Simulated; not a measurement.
## Molecular dynamics of C3H5ClF2

input.yaml

```yaml
crystal:
  periodic: [false, false, false]
  atoms:
    - { symbol: C, position_ang: [-1.18945, -0.254245, -0.545314] }
    - { symbol: C, position_ang: [-0.041087, -0.365121, 0.444826] }
    - { symbol: F, position_ang: [-0.483291, -0.007256, 1.709169] }
    - { symbol: F, position_ang: [0.372032, -1.700874, 0.523641] }
    - { symbol: C, position_ang: [1.24292, 0.417025, 0.128443] }
    - { symbol: Cl, position_ang: [0.953209, 2.215117, 0.012944] }
    - { symbol: H, position_ang: [-2.010139, -0.905586, -0.209911] }
    - { symbol: H, position_ang: [-0.861316, -0.574625, -1.545988] }
    - { symbol: H, position_ang: [-1.54674, 0.783646, -0.599002] }
    - { symbol: H, position_ang: [1.659357, 0.086056, -0.831688] }
    - { symbol: H, position_ang: [1.970006, 0.248862, 0.933281] }
magnetization:
  spin_polarized: true
basis:
  gaussian: { orbitals: "6-31G*" }
hamiltonian:
  xc: blyp
  dispersion: d4
md:
  timestep: 0.5
  n_steps: 150
  ensemble: nvt_langevin
  temperature: 3000.0
  initial_velocities: maxwell_boltzmann
  seed: 905255
  friction: 0.01
  temperature_schedule:
    - { n_steps: 37, end_temperature: 3000.0 }
    - { n_steps: 113, end_temperature: 750.0 }
```

Launched with:

```bash
$ dft run input.yaml --threads 2 --pin off --max-ram 3072MiB --backend cpu --events-out ev --progress --plain --runs-dir out
```

It starts from a relaxed structure.

Output, in part (step lines, the closing report, with atoms numbered from 0):

```
md step     0: t =     0.00 fs  T =  2727.3 K (target 3000.0 K)  F+E_penalty+E_count = -21146.67988601 eV  E_kin = 3.877800 eV  (30 SCF iters)
[... lines left out ...]
Total energy: -21143.99249063 eV, -777.0273921178 hartree
Atom 0 at    -1.807448    -0.075017    -0.219411 Å, force     1.289126     2.262100    -2.005818 eV/Å
Atom 1 at    -0.363106    -0.261488     0.398439 Å, force    -0.563319     2.963013    -0.913446 eV/Å
Atom 2 at    -0.485621     0.132337     1.694156 Å, force     0.658209     0.048177     0.646702 eV/Å
Atom 3 at     0.204620    -1.472473     0.346174 Å, force    -0.417068    -1.733077     0.061705 eV/Å
Atom 4 at     0.964398     0.544035    -0.627515 Å, force     2.206340     1.912366    10.047566 eV/Å
Atom 5 at     1.561376     2.217090    -0.435415 Å, force    -0.749220    -0.403791    -0.475439 eV/Å
Atom 6 at    -2.621159    -0.740642    -0.022991 Å, force    -0.184945    -1.396414     0.351557 eV/Å
Atom 7 at    -1.703125     0.102269    -1.357686 Å, force    -0.251513    -0.661311     1.299503 eV/Å
Atom 8 at    -2.229508     0.913975     0.124994 Å, force     0.771660    -0.513376     0.031948 eV/Å
Atom 9 at     0.525945     0.143367    -1.330856 Å, force    -3.834738    -2.558596    -9.075508 eV/Å
Atom 10 at     1.691854    -0.152716    -0.254722 Å, force     1.075469     0.080907     0.031231 eV/Å
Dipole moment:    -0.295560    -0.194900    -0.227271 e Å
```

The steps, from the saved trajectory:

```json
{"time (fs)": "0", "T (K)": "2727", "potential energy less start (eV)": "0.000"}
{"time (fs)": "2.5", "T (K)": "1857", "potential energy less start (eV)": "1.261"}
{"time (fs)": "5", "T (K)": "2348", "potential energy less start (eV)": "1.074"}
{"time (fs)": "7.5", "T (K)": "1459", "potential energy less start (eV)": "2.510"}
{"time (fs)": "10", "T (K)": "1553", "potential energy less start (eV)": "2.684"}
{"time (fs)": "12.5", "T (K)": "2039", "potential energy less start (eV)": "1.947"}
{"time (fs)": "15", "T (K)": "1888", "potential energy less start (eV)": "2.091"}
{"time (fs)": "17.5", "T (K)": "2061", "potential energy less start (eV)": "1.738"}
{"time (fs)": "20", "T (K)": "1776", "potential energy less start (eV)": "2.399"}
{"time (fs)": "22.5", "T (K)": "1517", "potential energy less start (eV)": "3.035"}
{"time (fs)": "25", "T (K)": "1761", "potential energy less start (eV)": "2.252"}
{"time (fs)": "27.5", "T (K)": "1922", "potential energy less start (eV)": "1.891"}
{"time (fs)": "30", "T (K)": "1805", "potential energy less start (eV)": "2.339"}
{"time (fs)": "32.5", "T (K)": "1297", "potential energy less start (eV)": "3.082"}
{"time (fs)": "35", "T (K)": "1037", "potential energy less start (eV)": "3.647"}
{"time (fs)": "37.5", "T (K)": "1726", "potential energy less start (eV)": "2.647"}
{"time (fs)": "40", "T (K)": "2058", "potential energy less start (eV)": "1.997"}
{"time (fs)": "42.5", "T (K)": "2265", "potential energy less start (eV)": "1.689"}
{"time (fs)": "45", "T (K)": "1807", "potential energy less start (eV)": "2.360"}
{"time (fs)": "47.5", "T (K)": "1748", "potential energy less start (eV)": "2.508"}
{"time (fs)": "50", "T (K)": "1891", "potential energy less start (eV)": "2.332"}
{"time (fs)": "52.5", "T (K)": "2003", "potential energy less start (eV)": "2.367"}
{"time (fs)": "55", "T (K)": "1735", "potential energy less start (eV)": "2.796"}
{"time (fs)": "57.5", "T (K)": "1198", "potential energy less start (eV)": "3.669"}
{"time (fs)": "60", "T (K)": "1536", "potential energy less start (eV)": "3.130"}
{"time (fs)": "62.5", "T (K)": "2039", "potential energy less start (eV)": "2.657"}
{"time (fs)": "65", "T (K)": "2520", "potential energy less start (eV)": "1.835"}
{"time (fs)": "67.5", "T (K)": "1780", "potential energy less start (eV)": "2.756"}
{"time (fs)": "70", "T (K)": "1707", "potential energy less start (eV)": "2.986"}
{"time (fs)": "72.5", "T (K)": "2234", "potential energy less start (eV)": "2.273"}
{"time (fs)": "75", "T (K)": "1982", "potential energy less start (eV)": "2.688"}
```

All steps were run. The schedule's set-point averaged 1497 K over the second half and the system 1889 K, so it lags behind the ramp. A run of 0.075 ps of so small a system gives no equilibrium averages.

The same pairs are bonded in the first frame and the last. Pairs count as bonded within 1.25 times the sum of covalent radii (0.12 Å more for H–H).

Last frame:

```xyz
11
Properties=species:S:1:pos:R:3
C -1.807 -0.075 -0.219
C -0.363 -0.262 0.398
F -0.486 0.132 1.694
F 0.205 -1.472 0.346
C 0.964 0.544 -0.627
Cl 1.561 2.217 -0.435
H -2.621 -0.741 -0.023
H -1.703 0.102 -1.358
H -2.229 0.914 0.125
H 0.526 0.143 -1.331
H 1.692 -0.153 -0.255
```

Run time: 15 min on 2 threads of Arm Neoverse N1, on a shared host, peak memory 0.19 GiB.
